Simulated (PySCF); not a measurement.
**MP2/ANO-RCC-VTZP (sfX2C) run of AlH2ClF− (SMILES [F][AlH2-][Cl])**

What is the energy difference between two shapes of AlH2ClF− at MP2/ANO-RCC-VTZP (sfX2C)? Input form: a Python script.

The calculation is run with PySCF 2.14.0.

5 further runs of the same task are left out: 3 that didn't finish, 2 set aside as unsound or not needed.

### 1 The molecule

AlH2ClF− has 5 atoms, charge -1, and is taken as a singlet. SMILES: `[F][AlH2-][Cl]`. Geometry: a GFN2-xTB relaxation, a rough one for these elements and not checked as a minimum.

Bond lengths: F1–Al2 1.693 Å, Al2–Cl3 2.112 Å, Al2–H4 1.585 Å, Al2–H5 1.585 Å. Angles: F1–Al2–Cl3 110.6°, F1–Al2–H4 109.3°, F1–Al2–H5 109.3°, Cl3–Al2–H4 107.1°, Cl3–Al2–H5 107.2°, H4–Al2–H5 113.5°.

### 2 Energy and gradient at MP2/ANO-RCC-VTZP (sfX2C)

Contents of input.xyz:

```xyz
5
AlClFH2
F     -1.193270     0.114160     1.228710
Al    -0.086940     0.062310    -0.052380
Cl     1.653880    -0.992940     0.511330
H     -0.732650    -0.721820    -1.269020
H      0.358980     1.538300    -0.418630
```

Contents of input.py:

```python
from pyscf import gto, scf, mp

system = gto.M(
    atom='input.xyz',
    charge=-1,
    basis='ano-rcc-vtzp',
    max_memory=1860,
    verbose=3,
)

myscf = scf.RHF(system)
myscf = myscf.x2c()
myscf.kernel()

pt = mp.MP2(myscf, frozen=11).run()
e_tot = pt.e_tot
print(f'total energy: {e_tot:.8f} hartree')
grad = pt.nuc_grad_method().kernel()
dip = myscf.dip_moment()
pop, q = myscf.mulliken_pop()
```

Command:

```
$ OMP_NUM_THREADS=1 python input.py
```

What it wrote:

```text
converged SCF energy = -804.231053399306
E(RMP2) = -804.780819380967  E_corr = -0.549765981660566
E(SCS-RMP2) = -804.776012052097  E_corr = -0.544958652791145
total energy: -804.78081938 hartree
--------------- RMP2 gradients ---------------
         x                y                z
0 F     0.0064080726     0.0005458946    -0.0097553616
1 Al     0.0143472394    -0.0113095426     0.0119192486
2 Cl    -0.0231754961     0.0148075517    -0.0096598593
3 H     0.0039631234     0.0036338583     0.0058909776
4 H    -0.0015429393    -0.0076777620     0.0016049947
----------------------------------------------
Dipole moment(X, Y, Z, Debye): -0.70254,  0.74827, -1.07299
 ** Mulliken pop  **
pop of  0 F 1s            1.99979
pop of  0 F 2s            1.92799
pop of  0 F 3s           -0.00267
pop of  0 F 4s            0.00082
pop of  0 F 2px           1.86789
pop of  0 F 2py           1.92570
pop of  0 F 2pz           1.85377
pop of  0 F 3px          -0.00247
pop of  0 F 3py          -0.00104
pop of  0 F 3pz          -0.00646
pop of  0 F 4px          -0.00018
pop of  0 F 4py          -0.00033
pop of  0 F 4pz          -0.00075
pop of  0 F 3dxy          0.00068
pop of  0 F 3dyz          0.00092
pop of  0 F 3dz^2         0.00146
pop of  0 F 3dxz          0.00190
pop of  0 F 3dx2-y2       0.00074
pop of  0 F 4dxy          0.00029
pop of  0 F 4dyz          0.00042
pop of  0 F 4dz^2         0.00058
pop of  0 F 4dxz          0.00033
pop of  0 F 4dx2-y2       0.00022
pop of  0 F 4f-3          0.00002
pop of  0 F 4f-2          0.00006
pop of  0 F 4f-1          0.00002
pop of  0 F 4f+0          0.00006
pop of  0 F 4f+1          0.00009
pop of  0 F 4f+2          0.00006
pop of  0 F 4f+3          0.00002
pop of  1 Al 1s           2.00001
pop of  1 Al 2s           1.99478
pop of  1 Al 3s           0.00229
pop of  1 Al 4s           0.79249
pop of  1 Al 5s           0.02729
pop of  1 Al 2px          1.99974
pop of  1 Al 2py          1.99860
pop of  1 Al 2pz          1.99900
pop of  1 Al 3px          0.01091
pop of  1 Al 3py          0.00382
pop of  1 Al 3pz          0.00764
pop of  1 Al 4px          0.28285
pop of  1 Al 4py          0.59338
pop of  1 Al 4pz          0.36032
pop of  1 Al 5px          0.02220
pop of  1 Al 5py         -0.00130
pop of  1 Al 5pz          0.01536
pop of  1 Al 3dxy         0.00128
pop of  1 Al 3dyz         0.00152
pop of  1 Al 3dz^2        0.00117
pop of  1 Al 3dxz         0.00084
pop of  1 Al 3dx2-y2      0.00148
pop of  1 Al 4dxy         0.11934
pop of  1 Al 4dyz         0.12630
pop of  1 Al 4dz^2        0.11355
pop of  1 Al 4dxz         0.13106
pop of  1 Al 4dx2-y2      0.13166
pop of  1 Al 4f-3         0.01243
pop of  1 Al 4f-2         0.02291
pop of  1 Al 4f-1         0.01589
pop of  1 Al 4f+0         0.01756
pop of  1 Al 4f+1         0.01693
pop of  1 Al 4f+2         0.00940
pop of  1 Al 4f+3         0.02101
pop of  2 Cl 1s           2.00000
pop of  2 Cl 2s           1.99926
pop of  2 Cl 3s           1.89312
pop of  2 Cl 4s           0.00117
pop of  2 Cl 5s           0.00145
pop of  2 Cl 2px          2.00001
pop of  2 Cl 2py          2.00000
pop of  2 Cl 2pz          2.00000
pop of  2 Cl 3px          1.73958
pop of  2 Cl 3py          1.86957
pop of  2 Cl 3pz          1.91483
pop of  2 Cl 4px         -0.00433
pop of  2 Cl 4py         -0.00711
pop of  2 Cl 4pz         -0.00210
pop of  2 Cl 5px         -0.00187
pop of  2 Cl 5py         -0.00223
pop of  2 Cl 5pz         -0.00117
pop of  2 Cl 3dxy         0.00521
pop of  2 Cl 3dyz         0.00128
pop of  2 Cl 3dz^2        0.00196
pop of  2 Cl 3dxz         0.00310
pop of  2 Cl 3dx2-y2      0.00403
pop of  2 Cl 4dxy         0.00049
pop of  2 Cl 4dyz         0.00024
pop of  2 Cl 4dz^2        0.00029
pop of  2 Cl 4dxz         0.00034
pop of  2 Cl 4dx2-y2      0.00086
pop of  2 Cl 4f-3         0.00036
pop of  2 Cl 4f-2         0.00025
pop of  2 Cl 4f-1         0.00008
pop of  2 Cl 4f+0         0.00014
pop of  2 Cl 4f+1         0.00024
pop of  2 Cl 4f+2         0.00019
pop of  2 Cl 4f+3         0.00041
pop of  3 H 1s            1.05282
pop of  3 H 2s            0.00447
pop of  3 H 3s           -0.00179
pop of  3 H 2px           0.00273
pop of  3 H 2py           0.00342
pop of  3 H 2pz           0.00269
pop of  3 H 3px           0.00322
pop of  3 H 3py           0.00387
pop of  3 H 3pz           0.00611
pop of  3 H 3dxy          0.00010
pop of  3 H 3dyz          0.00018
pop of  3 H 3dz^2         0.00028
pop of  3 H 3dxz          0.00018
pop of  3 H 3dx2-y2       0.00016
pop of  4 H 1s            1.05266
pop of  4 H 2s            0.00445
pop of  4 H 3s           -0.00179
pop of  4 H 2px           0.00260
pop of  4 H 2py           0.00272
pop of  4 H 2pz           0.00352
pop of  4 H 3px           0.00220
pop of  4 H 3py           0.00694
pop of  4 H 3pz           0.00407
pop of  4 H 3dxy          0.00031
pop of  4 H 3dyz          0.00031
pop of  4 H 3dz^2         0.00005
pop of  4 H 3dxz          0.00000
pop of  4 H 3dx2-y2       0.00022
 ** Mulliken atomic charges  **
charge of    0F =     -0.56991
charge of    1Al =      0.14630
charge of    2Cl =     -0.41966
charge of    3H =     -0.07845
charge of    4H =     -0.07828
```

It took 4.6 min on 1 thread of Arm Neoverse V1, shared host; peak memory 2 GiB.

### 3 The distorted shape, same level

Contents of geometry.xyz:

```xyz
5
AlClFH2
F     -1.171231     0.151316     1.180520
Al    -0.031667     0.041349    -0.045658
Cl     1.679887    -0.923297     0.611892
H     -0.751520    -0.679932    -1.168611
H      0.378835     1.532005    -0.375938
```

Contents of input.py:

```python
from pyscf import gto, mp

mol = gto.M(
    atom='geometry.xyz',
    basis='ano-rcc-vtzp',
    max_memory=1860,
    charge=-1,
    verbose=3,
)

calc0 = mol.RHF()
calc0 = calc0.x2c()
calc0.kernel()

pt = mp.MP2(calc0, frozen=11).run()
energy = pt.e_tot
print('Final energy', energy)
grad = pt.nuc_grad_method().kernel()
dip = calc0.dip_moment()
pop, q = calc0.mulliken_pop()
```

Command:

```
$ OMP_NUM_THREADS=1 python input.py
```

What it wrote:

```text
converged SCF energy = -804.224357795039
E(RMP2) = -804.773974115982  E_corr = -0.549616320942468
E(SCS-RMP2) = -804.769126225601  E_corr = -0.544768430561705
Final energy -804.7739741159817
--------------- RMP2 gradients ---------------
         x                y                z
0 F     0.0130316820     0.0010836260    -0.0200840141
1 Al     0.0163894577    -0.0297946719     0.0046823667
2 Cl    -0.0333395953     0.0219616597    -0.0128626799
3 H     0.0082930767     0.0159534810     0.0232543524
4 H    -0.0043746211    -0.0092040947     0.0050099749
----------------------------------------------
Dipole moment(X, Y, Z, Debye): -0.54241,  0.18940, -1.36422
 ** Mulliken pop  **
pop of  0 F 1s            1.99979
pop of  0 F 2s            1.92617
pop of  0 F 3s           -0.00154
pop of  0 F 4s            0.00113
pop of  0 F 2px           1.86284
pop of  0 F 2py           1.92263
pop of  0 F 2pz           1.86307
pop of  0 F 3px          -0.00315
pop of  0 F 3py          -0.00232
pop of  0 F 3pz          -0.00755
pop of  0 F 4px          -0.00032
pop of  0 F 4py          -0.00048
pop of  0 F 4pz          -0.00110
pop of  0 F 3dxy          0.00077
pop of  0 F 3dyz          0.00088
pop of  0 F 3dz^2         0.00140
pop of  0 F 3dxz          0.00189
pop of  0 F 3dx2-y2       0.00083
pop of  0 F 4dxy          0.00032
pop of  0 F 4dyz          0.00038
pop of  0 F 4dz^2         0.00059
pop of  0 F 4dxz          0.00029
pop of  0 F 4dx2-y2       0.00023
pop of  0 F 4f-3          0.00002
pop of  0 F 4f-2          0.00006
pop of  0 F 4f-1          0.00002
pop of  0 F 4f+0          0.00005
pop of  0 F 4f+1          0.00009
pop of  0 F 4f+2          0.00007
pop of  0 F 4f+3          0.00002
pop of  1 Al 1s           2.00000
pop of  1 Al 2s           1.99522
pop of  1 Al 3s           0.00234
pop of  1 Al 4s           0.81293
pop of  1 Al 5s           0.03082
pop of  1 Al 2px          1.99969
pop of  1 Al 2py          1.99855
pop of  1 Al 2pz          1.99882
pop of  1 Al 3px          0.01187
pop of  1 Al 3py          0.00367
pop of  1 Al 3pz          0.00792
pop of  1 Al 4px          0.29624
pop of  1 Al 4py          0.60322
pop of  1 Al 4pz          0.36401
pop of  1 Al 5px          0.02543
pop of  1 Al 5py         -0.00143
pop of  1 Al 5pz          0.01619
pop of  1 Al 3dxy         0.00130
pop of  1 Al 3dyz         0.00141
pop of  1 Al 3dz^2        0.00115
pop of  1 Al 3dxz         0.00089
pop of  1 Al 3dx2-y2      0.00156
pop of  1 Al 4dxy         0.12573
pop of  1 Al 4dyz         0.12352
pop of  1 Al 4dz^2        0.11110
pop of  1 Al 4dxz         0.15053
pop of  1 Al 4dx2-y2      0.14322
pop of  1 Al 4f-3         0.01342
pop of  1 Al 4f-2         0.02406
pop of  1 Al 4f-1         0.01457
pop of  1 Al 4f+0         0.01663
pop of  1 Al 4f+1         0.02006
pop of  1 Al 4f+2         0.01053
pop of  1 Al 4f+3         0.02178
pop of  2 Cl 1s           2.00000
pop of  2 Cl 2s           1.99925
pop of  2 Cl 3s           1.88071
pop of  2 Cl 4s           0.00137
pop of  2 Cl 5s           0.00160
pop of  2 Cl 2px          2.00001
pop of  2 Cl 2py          2.00001
pop of  2 Cl 2pz          2.00000
pop of  2 Cl 3px          1.72706
pop of  2 Cl 3py          1.87553
pop of  2 Cl 3pz          1.89591
pop of  2 Cl 4px         -0.00326
pop of  2 Cl 4py         -0.00803
pop of  2 Cl 4pz         -0.00161
pop of  2 Cl 5px         -0.00176
pop of  2 Cl 5py         -0.00236
pop of  2 Cl 5pz         -0.00109
pop of  2 Cl 3dxy         0.00492
pop of  2 Cl 3dyz         0.00148
pop of  2 Cl 3dz^2        0.00195
pop of  2 Cl 3dxz         0.00364
pop of  2 Cl 3dx2-y2      0.00427
pop of  2 Cl 4dxy         0.00060
pop of  2 Cl 4dyz         0.00021
pop of  2 Cl 4dz^2        0.00042
pop of  2 Cl 4dxz         0.00042
pop of  2 Cl 4dx2-y2      0.00082
pop of  2 Cl 4f-3         0.00035
pop of  2 Cl 4f-2         0.00027
pop of  2 Cl 4f-1         0.00007
pop of  2 Cl 4f+0         0.00014
pop of  2 Cl 4f+1         0.00027
pop of  2 Cl 4f+2         0.00025
pop of  2 Cl 4f+3         0.00042
pop of  3 H 1s            0.99668
pop of  3 H 2s            0.00207
pop of  3 H 3s           -0.00263
pop of  3 H 2px           0.00267
pop of  3 H 2py           0.00445
pop of  3 H 2pz           0.00258
pop of  3 H 3px           0.00356
pop of  3 H 3py           0.00520
pop of  3 H 3pz           0.00577
pop of  3 H 3dxy          0.00014
pop of  3 H 3dyz          0.00015
pop of  3 H 3dz^2         0.00027
pop of  3 H 3dxz          0.00016
pop of  3 H 3dx2-y2       0.00021
pop of  4 H 1s            1.05323
pop of  4 H 2s            0.00626
pop of  4 H 3s           -0.00172
pop of  4 H 2px           0.00253
pop of  4 H 2py           0.00258
pop of  4 H 2pz           0.00363
pop of  4 H 3px           0.00207
pop of  4 H 3py           0.00736
pop of  4 H 3pz           0.00408
pop of  4 H 3dxy          0.00033
pop of  4 H 3dyz          0.00033
pop of  4 H 3dz^2         0.00004
pop of  4 H 3dxz         -0.00005
pop of  4 H 3dx2-y2       0.00022
 ** Mulliken atomic charges  **
charge of    0F =     -0.56709
charge of    1Al =      0.05305
charge of    2Cl =     -0.38381
charge of    3H =     -0.02128
charge of    4H =     -0.08087
```

It took 4.6 min on 1 thread of Arm Neoverse V1, shared host; peak memory 2 GiB.

### 4 Outcome

At MP2/ANO-RCC-VTZP (sfX2C), 11 core orbitals frozen:

```
                                                              quantity          value
                                             first shape: total energy  -804.78082 Eh
                      first shape: HOMO energy (Hartree–Fock orbitals)       -5.70 eV
                      first shape: LUMO energy (Hartree–Fock orbitals)        5.26 eV
    first shape: HOMO–LUMO gap (to an unbound level, set by the basis)       10.96 eV
             first shape: correlation energy (11 core orbitals frozen)     -549.8 mEh
                                 first shape: largest force on an atom     1.499 eV/Å
                                         distorted shape: total energy  -804.77397 Eh
                  distorted shape: HOMO energy (Hartree–Fock orbitals)       -5.65 eV
                  distorted shape: LUMO energy (Hartree–Fock orbitals)        5.27 eV
distorted shape: HOMO–LUMO gap (to an unbound level, set by the basis)       10.92 eV
         distorted shape: correlation energy (11 core orbitals frozen)     -549.6 mEh
                             distorted shape: largest force on an atom     2.157 eV/Å
                                energy change with the atoms displaced       0.186 eV
```

What this shows: With the atoms displaced the energy rises by 0.19 eV (18.0 kJ/mol). The first shape isn't relaxed at this level, so the change isn't measured from a minimum. The largest force (first shape) is 1.50 eV/Å: the shape isn't a stationary point for this species at this level. Mulliken charges (first shape) of the mean-field density run from -0.57 on F1 to +0.15 on Al2.
